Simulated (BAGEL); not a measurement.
# C3H5N (SMILES CC=C=N): HF/STO-3G (density fitting with qzvpp-jkfit)

What is the vertical singlet–triplet gap of C3H5N at HF/STO-3G (density fitting with qzvpp-jkfit)? 

The results are computed with BAGEL 1.2.2.

2 further runs of the same task are left out: 2 that didn't finish.

## (1) Starting point

The species is C3H5N (9 atoms), meant as a singlet with charge 0. SMILES: `CC=C=N`. The coordinates come from a PBE0-D4/def2-TZVP relaxation.

Bond lengths: C1–C2 1.499 Å, C2–C3 1.306 Å, C3–N4 1.222 Å, C1–H5 1.094 Å, C1–H6 1.090 Å, C1–H7 1.094 Å, C2–H8 1.085 Å, N4–H9 1.019 Å. Some angles: C1–C2–C3 123.9°, C2–C3–N4 174.2°, C1–C2–H8 119.4°, C3–C2–H8 116.7°, C2–C1–H5 111.3°, C2–C1–H6 111.2°, C2–C1–H7 110.9°, C3–N4–H9 115.4°, H5–C1–H6 108.0°, H5–C1–H7 107.4°.

## (2) The energy at HF/STO-3G (density fitting with qzvpp-jkfit)

File input.json:

```json
{ "bagel": [

{
  "title": "molecule",
  "basis": "sto-3g",
  "df_basis": "qzvpp-jkfit",
  "angstrom": "true",
  "geometry": [
    { "atom": "C", "xyz": [   -0.018800,    0.625600,   -1.138400 ] },
    { "atom": "C", "xyz": [    0.286800,   -0.515100,   -0.215100 ] },
    { "atom": "C", "xyz": [    0.132500,   -0.465400,    1.080800 ] },
    { "atom": "N", "xyz": [    0.103300,   -0.373600,    2.298700 ] },
    { "atom": "H", "xyz": [   -0.795200,    0.355000,   -1.859700 ] },
    { "atom": "H", "xyz": [   -0.362900,    1.500100,   -0.585400 ] },
    { "atom": "H", "xyz": [    0.869700,    0.915800,   -1.706400 ] },
    { "atom": "H", "xyz": [    0.651300,   -1.450400,   -0.627500 ] },
    { "atom": "H", "xyz": [   -0.778200,   -0.638300,    2.735900 ] }
  ]
},
{ "title": "hf" },
{ "title": "print", "file": "orbitals.molden", "orbitals": "true" }

]}
```

Started as:

```bash
$ BAGEL_NUM_THREADS=1 BAGEL input.json > input.out
```

The program printed:

```text
* using 1 threads per process

  ===============================================================
  ===============================================================

  *** Geometry ***

  { "atom" : "C", "xyz" : [     -0.035527,      1.182213,     -2.151264 ] },
  { "atom" : "C", "xyz" : [      0.541973,     -0.973398,     -0.406480 ] },
  { "atom" : "C", "xyz" : [      0.250389,     -0.879479,      2.042416 ] },
  { "atom" : "N", "xyz" : [      0.195209,     -0.706002,      4.343913 ] },
  { "atom" : "H", "xyz" : [     -1.502710,      0.670853,     -3.514324 ] },
  { "atom" : "H", "xyz" : [     -0.685782,      2.834778,     -1.106246 ] },
  { "atom" : "H", "xyz" : [      1.643495,      1.730611,     -3.224629 ] },
  { "atom" : "H", "xyz" : [      1.230779,     -2.740859,     -1.185803 ] },
  { "atom" : "H", "xyz" : [     -1.470585,     -1.206212,      5.170102 ] },

  Number of auxiliary basis functions:      392

  Since a DF basis is specified, we compute 2- and 3-index integrals:
    o Being stored without compression. Storage requirement is 0.002 GB

  Number of basis functions:       25
  Number of electrons      :       30

    * METHOD: MOLECULE                             0.27

  *** RHF ***

  === Nuclear Repulsion ===
   103.4482257240

      * DIIS with orbital gradients will be used.

  === RHF iteration (sto-3g) ===
      0       -168.71503063          0.01481957           0.02
      1       -168.75082331          0.00850712           0.01
      2       -168.76190237          0.00160699           0.01
      3       -168.76275274          0.00043492           0.02
      4       -168.76283272          0.00022490           0.01
      5       -168.76285772          0.00005218           0.01
      6       -168.76285863          0.00001154           0.02
      7       -168.76285867          0.00000393           0.02
      8       -168.76285868          0.00000118           0.02
      9       -168.76285868          0.00000054           0.03
     10       -168.76285868          0.00000012           0.02
     11       -168.76285868          0.00000004           0.02
     12       -168.76285868          0.00000002           0.02
     13       -168.76285868          0.00000001           0.01
    * SCF iteration converged.

    * Permanent dipole moment:
           (    0.547375,     0.173762,     0.308488) a.u.

    * METHOD: HF                                   0.38

    * METHOD: PRINT                                0.00

  ===============================================================
```

Wall time 1.1 s (1 thread of Intel Xeon at 2.50GHz (Skylake/Cascade Lake), shared host).

## (3) The triplet

File job.json:

```json
{ "bagel" : [

{
  "title" : "molecule",
  "basis" : "sto-3g",
  "df_basis" : "qzvpp-jkfit",
  "angstrom" : "true",
  "geometry" : [
    { "atom" : "C", "xyz" : [   -0.018800,    0.625600,   -1.138400 ] },
    { "atom" : "C", "xyz" : [    0.286800,   -0.515100,   -0.215100 ] },
    { "atom" : "C", "xyz" : [    0.132500,   -0.465400,    1.080800 ] },
    { "atom" : "N", "xyz" : [    0.103300,   -0.373600,    2.298700 ] },
    { "atom" : "H", "xyz" : [   -0.795200,    0.355000,   -1.859700 ] },
    { "atom" : "H", "xyz" : [   -0.362900,    1.500100,   -0.585400 ] },
    { "atom" : "H", "xyz" : [    0.869700,    0.915800,   -1.706400 ] },
    { "atom" : "H", "xyz" : [    0.651300,   -1.450400,   -0.627500 ] },
    { "atom" : "H", "xyz" : [   -0.778200,   -0.638300,    2.735900 ] }
  ]
},
{
  "title" : "uhf",
  "nopen" : 2
},
{
  "title" : "print",
  "file" : "orbitals.molden",
  "orbitals" : "true"
}

]}
```

Started as:

```bash
$ BAGEL_NUM_THREADS=1 BAGEL job.json > job.out
```

The program printed:

```text
* using 1 threads per process

  ===============================================================
  ===============================================================

  *** Geometry ***

  { "atom" : "C", "xyz" : [     -0.035527,      1.182213,     -2.151264 ] },
  { "atom" : "C", "xyz" : [      0.541973,     -0.973398,     -0.406480 ] },
  { "atom" : "C", "xyz" : [      0.250389,     -0.879479,      2.042416 ] },
  { "atom" : "N", "xyz" : [      0.195209,     -0.706002,      4.343913 ] },
  { "atom" : "H", "xyz" : [     -1.502710,      0.670853,     -3.514324 ] },
  { "atom" : "H", "xyz" : [     -0.685782,      2.834778,     -1.106246 ] },
  { "atom" : "H", "xyz" : [      1.643495,      1.730611,     -3.224629 ] },
  { "atom" : "H", "xyz" : [      1.230779,     -2.740859,     -1.185803 ] },
  { "atom" : "H", "xyz" : [     -1.470585,     -1.206212,      5.170102 ] },

  Number of auxiliary basis functions:      392

  Since a DF basis is specified, we compute 2- and 3-index integrals:
    o Being stored without compression. Storage requirement is 0.002 GB

  Number of basis functions:       25
  Number of electrons      :       30

    * METHOD: MOLECULE                             0.37

  *** Open-shell HF ***

  === Nuclear Repulsion ===
   103.4482257240

      * DIIS with orbital gradients will be used.

  === UHF iteration (sto-3g) ===
      0       -168.51541834          0.03414649           0.04
      1       -168.58624429          0.01925202           0.03
      2       -168.60631534          0.00985413           0.05
      3       -168.61346349          0.00185746           0.05
      4       -168.61593968          0.00116489           0.07
      5       -168.61710503          0.00095323           0.05
      6       -168.61795400          0.00082575           0.05
      7       -168.61855088          0.00072191           0.06
      8       -168.61959605          0.00033497           0.03
      9       -168.61964560          0.00015769           0.04
     10       -168.61965711          0.00006283           0.05
     11       -168.61965781          0.00002682           0.05
     12       -168.61965830          0.00001036           0.07
     13       -168.61965834          0.00000820           0.06
     14       -168.61965840          0.00000692           0.06
     15       -168.61965842          0.00000644           0.03
     16       -168.61965849          0.00000492           0.03
     17       -168.61965854          0.00000358           0.03
     18       -168.61965857          0.00000253           0.03
     19       -168.61965858          0.00000179           0.05
     20       -168.61965859          0.00000142           0.04
     21       -168.61965859          0.00000120           0.03
     22       -168.61965860          0.00000089           0.03
     23       -168.61965860          0.00000072           0.04
     24       -168.61965860          0.00000042           0.05
     25       -168.61965860          0.00000029           0.05
     26       -168.61965860          0.00000020           0.04
     27       -168.61965860          0.00000016           0.03
     28       -168.61965860          0.00000013           0.05
     29       -168.61965860          0.00000011           0.05
     30       -168.61965860          0.00000009           0.03
     31       -168.61965860          0.00000007           0.05
     32       -168.61965860          0.00000005           0.04
     33       -168.61965860          0.00000004           0.04
     34       -168.61965860          0.00000002           0.04
     35       -168.61965860          0.00000001           0.05
     36       -168.61965860          0.00000001           0.04
     37       -168.61965860          0.00000001           0.03
    * SCF iteration converged.

    * S^2 (UHF) is 2.1411

    * Permanent dipole moment:
           (    0.368177,     0.080602,     0.249777) a.u.

    * METHOD: UHF                                  1.93

    * METHOD: PRINT                                0.00

  ===============================================================
```

It took 2.9 s on 1 thread of Intel Xeon at 2.50GHz (Skylake/Cascade Lake), shared host.

## (4) Summary of results

Level: HF/STO-3G (density fitting with qzvpp-jkfit).

| quantity | value |
| --- | --- |
| singlet: total energy | -168.76286 Eh |
| singlet: dipole moment | 1.66 D |
| singlet: HOMO energy | -7.19 eV |
| singlet: LUMO energy | 8.17 eV |
| singlet: HOMO–LUMO gap | 15.37 eV |
| triplet: total energy | -168.61966 Eh |
| triplet: dipole moment | 1.15 D |
| triplet: ⟨S²⟩ | 2.141 |
| vertical energy of the triplet above the singlet | 3.897 eV |

At this shape the triplet lies 3.90 eV (90 kcal/mol) above the singlet. In a minimal basis such a difference can be off by several eV, whatever the method. ⟨S²⟩ (triplet) is 2.14 where a pure triplet has 2.00: the reference is spin-contaminated.
